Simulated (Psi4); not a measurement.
**HNO2 (SMILES O=NO): CCSD/def2-TZVP**

What is the vertical ionisation energy of HNO2 at CCSD/def2-TZVP? 

Program for the calculation: Psi4 1.11.

2 further runs of the same task are left out: 2 set aside as unsound or not needed.

### 1 The system as given

The species is HNO2 (4 atoms), meant as a singlet with charge 0. SMILES: `O=NO`. The shape is that of a PBE0-D4/def2-TZVP optimisation.

Bond lengths: O1–N2 1.162 Å, N2–O3 1.397 Å, O3–H4 0.967 Å. Angles: O1–N2–O3 111.2°, N2–O3–H4 102.9°.

### 2 The energy at CCSD/def2-TZVP

The input, input.dat:

```
memory 2200 mb

molecule {
  O
  N 1 r2
  O 2 r3 1 a3
  H 3 r4 2 a4 1 d4

  r2 = 1.161832
  r3 = 1.397344
  a3 = 111.21317
  r4 = 0.966964
  a4 = 102.94714
  d4 = -179.99954
  symmetry c1
}

set {
  basis def2-TZVP
  reference rhf
  puream true
  e_convergence 1e-09
  d_convergence 1e-08
  scf_type pk
  num_frozen_docc 3
}

result, w = energy('ccsd', return_wfn=True)
print_variables()
```

On the command line:

```bash
$ psi4 input.dat output.dat -n 1
```

output.dat:

```text
[...]
  Running in c1 symmetry.
[...]
  Nuclear repulsion =   70.553842733115431
[...]
  Multiplicity = 1
[...]
  Nalpha       = 12
  Nbeta        = 12
[...]
    Number of basis functions: 99
[...]
   @RHF iter   1:  -204.64049768182122   -6.63826e-01   4.90289e-03 DIIS/ADIIS
[...]
   @RHF iter  13:  -204.73275171466719   -8.75389e-12   4.15452e-09 DIIS
[...]
    Orbital Energies [Eh]
    ---------------------
    Doubly Occupied:
       1A    -20.654123     2A    -20.638655     3A    -15.788624
       4A     -1.614108     5A     -1.410181     6A     -0.944400
       7A     -0.791969     8A     -0.732895     9A     -0.689542
      10A     -0.623014    11A     -0.528162    12A     -0.456688
[...]
  @RHF Final Energy:  -204.73275171466719
   => Energetics <=
    Nuclear Repulsion Energy =             70.5538427331154310
    One-Electron Energy =                -420.8284624727059509
    Two-Electron Energy =                 145.5418680249233603
    Total Energy =                       -204.7327517146671880
[...]
 Multipole Moments:
 ------------------------------------------------------------------------------------
     Multipole            Electronic (a.u.)      Nuclear  (a.u.)        Total (a.u.)
 ------------------------------------------------------------------------------------
 L = 1.  Multiply by 2.5417464519 to convert [e a0] to [Debye]
 Dipole X            :          0.0000016           -0.0000069           -0.0000054
 Dipole Y            :          0.6802716           -0.6550151            0.0252565
 Dipole Z            :         -0.6055656            1.5491681            0.9436025
 Magnitude           :                                                    0.9439404
[...]
      * MP2 total energy                      = -205.405035757106987
[...]
      * CCSD total energy                     = -205.404983566849154
[...]
```

It took 33 s on 1 thread of AMD EPYC 7R43 (Zen 3), shared host; peak memory 1.1 GiB.

### 3 The doublet cation

The input, job.py:

```python
import psi4

psi4.set_memory('2200 MB')
psi4.set_num_threads(1)
psi4.core.set_output_file('output.dat', False)

mol = psi4.geometry("""
1 2
O      0.413650     0.047230     1.437260
N      0.320150    -0.419400     0.377370
O     -0.362650     0.434660    -0.492650
H     -0.371140    -0.062490    -1.321980
symmetry c1
""")

options = {'basis': 'def2-TZVP', 'reference': 'uhf', 'puream': True, 'e_convergence': 1e-09, 'd_convergence': 1e-08, 'scf_type': 'pk', 'num_frozen_docc': 3, 'maxiter': 100}
psi4.set_options(options)

e_tot = psi4.energy('ccsd')
print(f'ccsd energy: {e_tot:.10f} Eh')
```

On the command line:

```bash
$ python job.py
```

output.dat:

```text
[...]
  Running in c1 symmetry.
[...]
  Nuclear repulsion =   70.553867106049779
[...]
  Multiplicity = 2
[...]
  Nalpha       = 12
  Nbeta        = 11
[...]
    Number of basis functions: 99
[...]
   @UHF iter   1:  -204.15545093699566   -1.78777e-01   6.18114e-03 ADIIS/DIIS
[...]
   @UHF iter  24:  -204.35427393097800   -4.40536e-12   4.42288e-09 DIIS
[...]
   @S^2 Observed:                8.533102705E-01
[...]
    Orbital Energies [Eh]
    ---------------------
    Alpha Occupied:
       1A    -21.132429     2A    -20.996078     3A    -16.157018
       4A     -2.038102     5A     -1.774292     6A     -1.331120
       7A     -1.202905     8A     -1.118367     9A     -1.091206
      10A     -1.009252    11A     -0.886112    12A     -0.868563
    Alpha Virtual:
      13A     -0.242855    14A     -0.084390    15A      0.005408
      16A      0.064956    17A      0.167004    18A      0.197056
      19A      0.198276    20A      0.262599    21A      0.303013
      22A      0.312402    23A      0.348527    24A      0.370604
      25A      0.384283    26A      0.420094    27A      0.483801
[...]
  @UHF Final Energy:  -204.35427393097800
   => Energetics <=
    Nuclear Repulsion Energy =             70.5538671060497791
    One-Electron Energy =                -412.0577673057526908
    Two-Electron Energy =                 137.1496262687249157
    Total Energy =                       -204.3542739309779961
  UHF NO Occupations:
  HONO-2 :   10  A 1.9812341
  HONO-1 :   11  A 1.9701448
[...]
 Multipole Moments:
 ------------------------------------------------------------------------------------
     Multipole            Electronic (a.u.)      Nuclear  (a.u.)        Total (a.u.)
 ------------------------------------------------------------------------------------
 L = 1.  Multiply by 2.5417464519 to convert [e a0] to [Debye]
 Dipole X            :          0.4862097           -0.4475488            0.0386609
 Dipole Y            :         -0.3731613           -0.0906441           -0.4638054
 Dipole Z            :          0.9983486           -1.6187798           -0.6204312
 Magnitude           :                                                    0.7755934
[...]
      * MP2 total energy                      = -204.971564572088283
[...]
      * CCSD total energy                     = -204.996151096900775
```

On the terminal:

```text
ccsd energy: -204.9961510969 Eh
```

Run time: 99 s. Hardware: 1 thread of AMD EPYC 7R43 (Zen 3), shared host; peak memory 1.1 GiB.

### 4 Results

At CCSD/def2-TZVP, 3 core orbitals frozen:

```
                                                                  quantity          value
                                                singlet HNO2: total energy  -205.40498 Eh
                         singlet HNO2: HOMO energy (Hartree–Fock orbitals)      -12.43 eV
                         singlet HNO2: LUMO energy (Hartree–Fock orbitals)        2.73 eV
                       singlet HNO2: HOMO–LUMO gap (Hartree–Fock orbitals)       15.16 eV
                 singlet HNO2: correlation energy (3 core orbitals frozen)     -672.2 mEh
                                               singlet HNO2: T1 diagnostic          0.020
                                              doublet cation: total energy  -204.99615 Eh
doublet cation: HOMO energy (Hartree–Fock orbitals) (highest over α and β)      -23.45 eV
 doublet cation: LUMO energy (Hartree–Fock orbitals) (lowest over α and β)       -8.13 eV
               doublet cation: correlation energy (3 core orbitals frozen)     -641.9 mEh
                         doublet cation: ⟨S²⟩ of the reference determinant          0.853
                                             doublet cation: T1 diagnostic          0.071
                        vertical ionisation energy (to the doublet cation)      11.125 eV
```

The vertical ionisation energy comes to 11.12 eV (1073 kJ/mol). The T1 diagnostic (singlet HNO2) of 0.020 is above the customary mark for such species, so a single reference may not serve. ⟨S²⟩ (doublet cation) is 0.85 where a pure doublet has 0.75: the reference is spin-contaminated. The T1 diagnostic (doublet cation) of 0.071 is above the customary mark for such species, so a single reference may not serve.
